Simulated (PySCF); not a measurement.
Substituent chemical shifts

Parent skeleton `[cH:1]1[cH:2][cH:3][s:4][cH:5]1`; one hydrogen on atom 3 is replaced by X. Hydrogens on one atom are averaged.

Method: GFN2-xTB structure, PBE0/pcSseg-1 with gauge-including orbitals, in PySCF (gas phase, non-relativistic Hamiltonian, one averaged value for each set of equivalent atoms, one conformer).

Referencing at the same level of theory: TMS for ¹³C (186.93 ppm), ¹H (31.72 ppm); CS2 for ³³S (503.73 ppm).

Parent (X = H): C1 130.8, C2 130.8, C3 133.8, S4 225.6, C5 133.8, H(C1) 7.27, H(C2) 7.27, H(C5) 7.22 ppm. Effects are Δδ = δ(X) − δ(H), positive for deshielding.

Task: Give Δδ (ppm) for X = SSiH3, CN, iPr, cPent, COCF3, N(SiH3)2, propynyl, 2-furyl.

Result: 
```tsv
X	SMILES	C1	C2	C3	S4	C5	H(C1)	H(C2)	H(C5)
SSiH3	[SiH3]Sc1cccs1	+1.4	-0.6	+12.9	+7.9	-2.6	-0.11	-0.19	-0.31
CN	N#Cc1cccs1	+1.0	+12.9	-13.1	+46.8	+7.8	+0.01	+0.48	+0.23
iPr	CC(C)c1cccs1	-0.7	-4.6	+31.9	-17.3	-2.3	-0.31	-0.32	-0.13
cPent	c1csc(C2CCCC2)c1	+1.8	-6.5	+33.8	+9.3	-5.4	-0.12	-0.33	-0.43
COCF3	O=C(c1cccs1)C(F)(F)F	+2.8	+13.2	+13.3	+29.3	+15.3	+0.12	+0.97	+0.69
N(SiH3)2	[SiH3]N([SiH3])c1cccs1	+0.5	-21.9	+29.7	-34.6	-13.1	-0.23	-1.05	-0.70
propynyl	CC#Cc1cccs1	-0.1	+6.3	+0.8	+37.3	+1.0	-0.23	+0.01	-0.22
2-furyl	c1coc(-c2cccs2)c1	+1.3	-4.8	+10.7	-16.8	-2.9	-0.17	+0.22	-0.23
```

Task: Which position responds most, and to which substituents?

Result: S4: from -34.6 ppm with N(SiH3)2 to +46.8 ppm with CN.

Cost: 9 timed runs behind this (PBE0/pcSseg-1 NMR shielding; inputs of 9 to 22 atoms) took 6.8 to 60 s of wall time each (median 23 s), on one thread (processor not recorded).
